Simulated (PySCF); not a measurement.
Core binding energy against partial charge

1-pentyne, C5H8.
Numbering: `[CH:1]#[C:2][CH2:3][CH2:4][CH3:5]`

Binding energies: delta-SCF UKS SCAN, pcX-2 on the ionised atom, pcseg-1 elsewhere, spin-free X2C (PySCF 2.14.0). Charges: PBE0/pcSseg-1 ground-state density, for the ionised atom.

| atom | environment | C 1s (eV) | Mulliken (e) | IAO (e) | Hirshfeld (e) | ESP (e) |
| --- | --- | --- | --- | --- | --- | --- |
| C1 | terminal alkyne carbon | 290.07 | -0.399 | -0.261 | -0.135 | -0.510 |
| C2 | alkyne carbon | 290.59 | +0.173 | -0.025 | -0.040 | +0.001 |
| C5 | methyl carbon | 290.76 | -0.279 | -0.410 | -0.112 | -0.401 |
| C4 | chain CH2 carbon | 290.78 | -0.283 | -0.236 | -0.058 | +0.210 |
| C3 | propargylic carbon | 291.44 | -0.186 | -0.267 | -0.049 | -0.039 |

Question: How well does each charge scheme correlate with the binding energies over these sites?

Answer: Hirshfeld: r = 0.64, slope 7.6 eV per e; ESP: r = 0.53, slope 0.9 eV per e; Mulliken: r = 0.20, slope 0.4 eV per e; IAO: r = -0.14, slope -0.5 eV per e. Hirshfeld charges have the highest r, on only 5 points.

Question: The point-charge model writes a binding energy as kq + V + constant, with V the potential of the other atoms' charges at the site. What does it give with the Hirshfeld charges?

Answer: V = Σ 14.40 eV Å × q/r over all other atoms: +1.01 eV at C1, -0.74 eV at C2, +1.50 eV at C5, +0.50 eV at C4, +0.50 eV at C3. Fitting binding energy − V to q gives k = 23.1 eV per e and leaves an rms residual of 0.23 eV, against 0.34 eV for the fit on q alone. The model has no term for differences in relaxation between sites.

Spin contamination (⟨S²⟩ against 0.75 for a pure doublet) is marked for C 1s of C2 (0.88), which makes this value less certain. Isolated species at its PBE0-D3(BJ)/def2-SVP geometry (one conformer only).

Shape of the structure used: `[CH:1]#[C:2][CH2:3][CH2:4][CH3:5]`: C2–C3–C4–C5 180°.

Of two timed runs behind this (inputs of 13 atoms), the shorter took 12 s of wall time and the longer 32 s, on one thread (processor not recorded). For example: PBE0/pcSseg-1 NMR shielding, 12 s.
